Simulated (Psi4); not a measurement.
# BSiH2Cl (SMILES B[Si]Cl) at UHF-D4/6-311G(2df,2pd)

Aim: the vertical ionisation energy of BSiH2Cl at UHF-D4/6-311G(2df,2pd), from 2 runs. 

The calculation is run with Psi4 1.11.

### Step 1. The structure to begin with

BSiH2Cl: 5 atoms, total charge 0, spin state triplet. SMILES: `B[Si]Cl`. The shape is that of a GFN2-xTB optimisation. This is one conformer, not always the lowest.

Bond lengths: B1–Si2 1.886 Å, Si2–Cl3 2.073 Å, B1–H4 1.174 Å, B1–H5 1.171 Å. Angles: B1–Si2–Cl3 123.8°, Si2–B1–H4 119.9°, Si2–B1–H5 120.3°, H4–B1–H5 119.8°.

### Step 2. A single-point energy at UHF-D4/6-311G(2df,2pd)

Input file calc.in:

```
memory 1.6 GB

molecule {
  0 3
  B     -0.674100     0.367960    -0.302510
  Si     0.334580    -1.081930     0.357550
  Cl     2.311390    -0.930270     0.961480
  H     -0.184480     1.431210    -0.387430
  H     -1.787390     0.213030    -0.629090
}

set {
  basis 6-311G(2df,2pd)
  reference uhf
  scf_type pk
}

energy('hf-d4')
print_variables()
```

The run is started by

```
$ psi4 -n 1 calc.in calc.out
```

calc.out (excerpt; [...] marks lines left out):

```text
[...]
  Running in c1 symmetry.
[...]
  Nuclear repulsion =  108.028327319706790
[...]
  Multiplicity = 3
[...]
  Nalpha       = 20
  Nbeta        = 18
[...]
    Number of basis functions: 134
[...]
   @UHF iter   1:  -774.21209304210765   -6.78373e-01   2.14772e-03 DIIS/ADIIS
[...]
   @UHF iter  11:  -774.28388359251812   -8.78174e-08   5.01774e-07 DIIS
[...]
   @S^2 Observed:                2.009179644E+00
[...]
    Orbital Energies [Eh]
    ---------------------
    Alpha Occupied:
       1A   -104.843601     2A    -68.835443     3A    -10.570145
       4A     -8.038562     5A     -8.036799     6A     -8.035802
       7A     -7.614958     8A     -6.181502     9A     -4.291236
      10A     -4.290560    11A     -4.281633    12A     -1.112023
      13A     -0.779198    14A     -0.644882    15A     -0.529664
      16A     -0.513287    17A     -0.503028    18A     -0.487705
      19A     -0.369831    20A     -0.322429
    Alpha Virtual:
      21A      0.062578    22A      0.109747    23A      0.151421
      24A      0.193556    25A      0.211912    26A      0.235396
[...]
  @UHF Final Energy:  -774.28388359251812
   => Energetics <=
    Nuclear Repulsion Energy =            108.0283273197067899
    One-Electron Energy =               -1285.0416721047110968
    Two-Electron Energy =                 402.7424340249499437
    Total Energy =                       -774.2838835925181229
  UHF NO Occupations:
  HONO-2 :   18  A 1.9970426
  HONO-1 :   19  A 1.0000000
[...]
 Multipole Moments:
 ------------------------------------------------------------------------------------
     Multipole            Electronic (a.u.)      Nuclear  (a.u.)        Total (a.u.)
 ------------------------------------------------------------------------------------
 L = 1.  Multiply by 2.5417464519 to convert [e a0] to [Debye]
 Dipole X            :          2.9514549           -3.3437392           -0.3922844
 Dipole Y            :         -2.2453402            2.0393104           -0.2060298
 Dipole Z            :          1.4721254           -1.5511353           -0.0790099
 Magnitude           :                                                    0.4500865
[...]
```

It took 11 s on 1 thread of Intel Xeon Platinum 8488C (Sapphire Rapids), shared host; peak memory 0.82 GiB.

### Step 3. The doublet cation, same level

Input file calc.py:

```python
import psi4

psi4.set_memory(1600000000)
psi4.set_num_threads(1)
psi4.core.set_output_file('psi4.out', False)

m = psi4.geometry("""
1 2
B     -0.674100     0.367960    -0.302510
Si     0.334580    -1.081930     0.357550
Cl     2.311390    -0.930270     0.961480
H     -0.184480     1.431210    -0.387430
H     -1.787390     0.213030    -0.629090
""")

psi4.set_options({
    'basis': '6-311G(2df,2pd)',
    'reference': 'uhf',
    'scf_type': 'pk',
})

result = psi4.energy('hf-d4')
print(f'hf-d4 energy: {result:.10f} Eh')
```

The run is started by

```
$ python calc.py
```

psi4.out (excerpt; [...] marks lines left out):

```text
[...]
  Running in c1 symmetry.
[...]
  Nuclear repulsion =  108.028327319706790
[...]
  Multiplicity = 2
[...]
  Nalpha       = 19
  Nbeta        = 18
[...]
    Number of basis functions: 134
[...]
   @UHF iter   1:  -773.82519151572137   -2.93499e-01   2.55325e-03 DIIS/ADIIS
[...]
   @UHF iter  18:  -773.94652175844089   -2.44172e-07   6.60865e-07 DIIS
[...]
   @S^2 Observed:                8.327519546E-01
[...]
    Orbital Energies [Eh]
    ---------------------
    Alpha Occupied:
       1A   -105.081105     2A    -69.136321     3A    -10.804269
       4A     -8.271702     5A     -8.270722     6A     -8.269044
       7A     -7.869540     8A     -6.477382     9A     -4.589217
      10A     -4.579492    11A     -4.576002    12A     -1.329858
      13A     -0.994787    14A     -0.850492    15A     -0.744562
      16A     -0.722273    17A     -0.711547    18A     -0.695509
      19A     -0.564228
    Alpha Virtual:
      20A     -0.299417    21A     -0.142223    22A     -0.102280
      23A     -0.031900    24A      0.017431    25A      0.038922
[...]
  @UHF Final Energy:  -773.94652175844089
   => Energetics <=
    Nuclear Repulsion Energy =            108.0283273197067899
    One-Electron Energy =               -1275.5366081060910801
    Two-Electron Energy =                 393.5727049252097345
    Total Energy =                       -773.9465217584408947
  UHF NO Occupations:
  HONO-2 :   17  A 1.9990263
  HONO-1 :   18  A 1.9596345
[...]
 Multipole Moments:
 ------------------------------------------------------------------------------------
     Multipole            Electronic (a.u.)      Nuclear  (a.u.)        Total (a.u.)
 ------------------------------------------------------------------------------------
 L = 1.  Multiply by 2.5417464519 to convert [e a0] to [Debye]
 Dipole X            :          1.6787466           -3.3437392           -1.6649927
 Dipole Y            :         -2.3446389            2.0393104           -0.3053285
 Dipole Z            :          1.0840207           -1.5511353           -0.4671145
 Magnitude           :                                                    1.7560245
[...]
```

Standard output:

```text
hf-d4 energy: -773.9465217584 Eh
```

It took 15 s on 1 thread of Intel Xeon Platinum 8488C (Sapphire Rapids), shared host; peak memory 0.82 GiB.

### Step 4. What came out

At UHF-D4/6-311G(2df,2pd):

```
                                           quantity          value
                      triplet BSiH2Cl: total energy  -774.28388 Eh
                     triplet BSiH2Cl: dipole moment         1.14 D
triplet BSiH2Cl: HOMO energy (highest over α and β)       -8.77 eV
 triplet BSiH2Cl: LUMO energy (lowest over α and β)        0.40 eV
                 triplet BSiH2Cl: dispersion energy  -34.06 kJ/mol
                              triplet BSiH2Cl: ⟨S²⟩          2.009
                       doublet cation: total energy  -773.94652 Eh
 doublet cation: HOMO energy (highest over α and β)      -15.35 eV
  doublet cation: LUMO energy (lowest over α and β)       -8.15 eV
                  doublet cation: dispersion energy  -28.74 kJ/mol
                               doublet cation: ⟨S²⟩          0.833
 vertical ionisation energy (to the doublet cation)       9.180 eV
```

In words: Removing an electron at fixed nuclei costs 9.18 eV (212 kcal/mol).
